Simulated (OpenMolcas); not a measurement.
**One shape, several levels: doublet [BH3]+**

Wanted: a comparison of 6 runs (U-r2SCAN/3-21G, UM06-2X/3-21G, UPBE0/3-21G, USVWN5/3-21G, ROMP2/3-21G, ROCCSD(T)/3-21G) of doublet [BH3]+. 

Program for the calculation: OpenMolcas 26.06.

1 further run of the same task is left out (set aside as unsound or not needed).

## (1) The system as given

[BH3]+ has 4 atoms, charge +1, and is taken as a doublet. SMILES of the parent species: `[H]B([H])[H]`. The shape is that of a GFN2-xTB optimisation. That shape belongs to the parent species and isn't relaxed for this state.

Bond lengths: B1–H2 1.164 Å, B1–H3 1.165 Å, B1–H4 1.165 Å. Angles: H2–B1–H3 120.0°, H2–B1–H4 120.0°, H3–B1–H4 120.0°.

## (2) The energy at U-r2SCAN/3-21G (run 1)

run.inp

```
>>> EXPORT MOLCAS_PRINT=2

&GATEWAY
  BasLib
  $CurrDir
  BasisSet
  B.3-21G....
  B1 0.000060 0.000030 -0.001400 angstrom
  End of Basis
  BasisSet
  H.3-21G....
  H2 1.163870 -0.030320 0.015280 angstrom
  H3 -0.555340 1.023410 -0.018650 angstrom
  H4 -0.608600 -0.993120 0.004770 angstrom
  End of Basis

&SEWARD
  GridInput
  Grid=UltraFine
  End of Grid

&SCF
  UHF
  Charge
  1
  Spin
  2
  KSDFT
  2
  1.0 MGGA_X_R2SCAN
  1.0 MGGA_C_R2SCAN
  Thresholds
  1e-10 1e-07 1e-07 1e-05
  PrOrbitals
  1 1
```

The basis set 3-21G is read from a file made from the Basis Set Exchange's data (not shown).

On the command line:

```bash
export MOLCAS_MEM=1860
pymolcas run.inp > run.log
```

What it wrote:

```text
--- Start Module: gateway ---
[...]
--- Stop Module: gateway /rc=_RC_ALL_IS_WELL_ ---
--- Start Module: seward ---
[...]
      Basis functions           15
--- Stop Module: seward /rc=_RC_ALL_IS_WELL_ ---
--- Start Module: scf ---
[...]
       Convergence after  28 Iterations
[...]
::    Total KS-DFT energy                             -25.9363154691
[...]
      Total spin, S                                     0.5027388919
[...]
      Total electronic charge=    7.000000
      Total            charge=    1.000000
[...]
      Dipole Moment (debye):
      Origin of the operator (angstrom)=    0.0000    0.0000   -0.0010
                   X= -3.1657E-01               Y=  5.7804E-01               Z= -1.2519E-02           Total=  6.5917E-01
      Center of Charge (angstrom)
[...]
--- Stop Module: scf /rc=_RC_ALL_IS_WELL_ ---
[...]
```

It took 11 s on 1 thread of Arm Neoverse V2, shared host; peak memory 0.37 GiB.

## (3) The energy at UM06-2X/3-21G (run 2)

run.inp

```
&GATEWAY
  BasLib = $CurrDir
  BasisSet
  B.3-21G....
  B1 0.000060 0.000030 -0.001400 angstrom
  End of Basis
  BasisSet
  H.3-21G....
  H2 1.163870 -0.030320 0.015280 angstrom
  H3 -0.555340 1.023410 -0.018650 angstrom
  H4 -0.608600 -0.993120 0.004770 angstrom
  End of Basis

&SEWARD
  GridInput
  Grid=UltraFine
  End of Grid

&SCF
  UHF
  Charge = 1
  Spin = 2
  KSDFT = M062X
  Thresholds = 1e-10 1e-07 1e-07 1e-05
  PrOrbitals = 1 1
```

The basis set 3-21G is read from a file made from the Basis Set Exchange's data (not shown).

On the command line:

```bash
export MOLCAS_MEM=1860
pymolcas run.inp > run.log
```

What it wrote:

```text
--- Start Module: gateway ---
[...]
--- Stop Module: gateway /rc=_RC_ALL_IS_WELL_ ---
--- Start Module: seward ---
[...]
      Basis functions           15
--- Stop Module: seward /rc=_RC_ALL_IS_WELL_ ---
--- Start Module: scf ---
[...]
       Convergence after  22 Iterations
[...]
::    Total KS-DFT energy                             -25.9398258041
[...]
      Total spin, S                                     0.5023500072
[...]
      Total electronic charge=    7.000000
      Total            charge=    1.000000
[...]
      Dipole Moment (debye):
      Origin of the operator (angstrom)=    0.0000    0.0000   -0.0010
                   X= -3.8901E-01               Y= -6.3630E-01               Z=  1.4961E-03           Total=  7.4579E-01
      Center of Charge (angstrom)
[...]
--- Stop Module: scf /rc=_RC_ALL_IS_WELL_ ---
[...]
```

Wall time 8.7 s (1 thread of Arm Neoverse V2, shared host); peak memory 0.37 GiB.

Runs 3 to 5 aren't shown in full; the table further down has their settings and results.

## (4) The energy at ROCCSD(T)/3-21G (run 6)

run.input

```
&gateway
baslib
$CurrDir
basisset
B.3-21G....
B1 0.000060 0.000030 -0.001400 angstrom
End of Basis
basisset
H.3-21G....
H2 1.163870 -0.030320 0.015280 angstrom
H3 -0.555340 1.023410 -0.018650 angstrom
H4 -0.608600 -0.993120 0.004770 angstrom
End of Basis
&seward
&scf
uhf
charge
1
spin
2
thresholds
1e-10 1e-07 1e-07 1e-05
prorbitals
1 1
&rasscf
fileorb
$Project.UnaOrb
spin
2
nactel
1 0 0
inactive
3
ras2
1
outorbitals
Canonical
orblisting
Nothing
&motra
jobiph
frozen
1
&ccsdt
cct
triples
3
iterations
80
accuracy
1e-08
extrapolation
5 4
```

The basis set 3-21G is read from a file made from the Basis Set Exchange's data (not shown).

On the command line:

```bash
export MOLCAS_MEM=1860
pymolcas run.input > run.log
```

What it wrote:

```text
--- Start Module: gateway ---
[...]
--- Stop Module: gateway /rc=_RC_ALL_IS_WELL_ ---
[...]
      Basis functions           15
[...]
       Convergence after  28 Iterations
[...]
::    Total SCF energy                                -25.7680566678
[...]
      Total spin, S                                     0.5057240031
[...]
      Number of active orbitals                  1
[...]
      Spin quantum number                      0.5
[...]
      Active orbitals                            1
[...]
      Number of CSFs                             1
[...]
      Number of root(s) required                 1
[...]
      Convergence after 10 iterations
[...]
      printout of CI-coefficients larger than  0.05 for root  1
      energy=     -25.764086
      conf/sym  1     Coeff  Weight
             1  u   1.00000 1.00000
      Natural orbitals and occupation numbers for root  1
      sym 1:   1.000000
      ************************************************************************************************************************
      *                                                    Final results                                                     *
[...]
::    RASSCF root number  1 Total energy:    -25.76408608
[...]
      Total electronic charge=    7.000000
      Total            charge=    1.000000
[...]
      Dipole Moment (debye):
      Origin of the operator (angstrom)=    0.0000    0.0000   -0.0010
                   X= -7.3683E-01               Y= -1.2017E+00               Z=  3.4691E-03           Total=  1.4096E+00
      Center of Charge (angstrom)
[...]
--- Start Module: motra ---
[...]
--- Start Module: ccsdt ---
[...]
      Convergence after                    14  Iterations
      Total energy (diff) :     -25.82747326      -0.00000001
[...]
 METHOD                       : CCSD+T(CCSD)+<T3(1)WT1>+<T3(1)UT2> = CCSD(T)
[...]
       CCSD     =       -25.8274732565387
[...]
```

Wall time 2.3 s (1 thread of Arm Neoverse V2, shared host); peak memory 0.37 GiB.

## (5) The series

```
run            level  integration grid  frozen core orbitals  energy (Eh)  HOMO energy (eV)  LUMO energy (eV)   ⟨S²⟩  wall time
  1   U-r2SCAN/3-21G         UltraFine                     –   -25.936315            -17.99            -17.39  0.755       11 s
  2    UM06-2X/3-21G         UltraFine                     –   -25.939826            -20.39            -15.29  0.755      8.7 s
  3      UPBE0/3-21G         UltraFine                     –   -25.914818            -19.05            -16.50  0.755        6 s
  4     USVWN5/3-21G         UltraFine                     –   -25.626693            -17.83            -17.59  0.751      7.5 s
  5      ROMP2/3-21G                 –                     1   -25.812496                 –                 –      –      2.3 s
  6  ROCCSD(T)/3-21G                 –                     1   -25.828232                 –                 –      –      2.3 s
```

## (6) Results

| quantity | value |
| --- | --- |
| run 6: total energy | -25.82823 Eh |
| run 6: (T) correction | -0.76 mEh |

**Reading.** Totals of different functionals can't be ranked against each other. All runs together took 38 s, the longest 11 s.
